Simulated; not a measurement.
Input:

Input:
```yaml
crystal:
  periodic: [false, false, false]
  atoms:
    - {symbol: C, position_ang: [-0.55287434, 0.11927273, -0.19018522]}
    - {symbol: O, position_ang: [0.68316887, -0.14339306, 0.12043022]}
    - {symbol: H, position_ang: [-1.25806185, -0.68732560, 0.05739851]}
    - {symbol: H, position_ang: [-0.89004310, 1.11883370, 0.12027106]}
basis:
  gaussian:
    orbitals: def2-TZVP
hamiltonian:
  xc: b3lyp
  dispersion: d3bj
magnetization: {spin_polarized: true, initial_magnetization: 2}
phonons: {temperatures: {t_min: 298.15, t_max: 298.15, t_step: 100}}
```

### Question
Predict the final energy.

### Answer
-114.44793 Eh (unrestricted B3LYP-D3(BJ)/def2-TZVP) for triplet formaldehyde at its pyramidal minimum, an excited state; the ground state is a planar singlet. The basis has 74 functions.
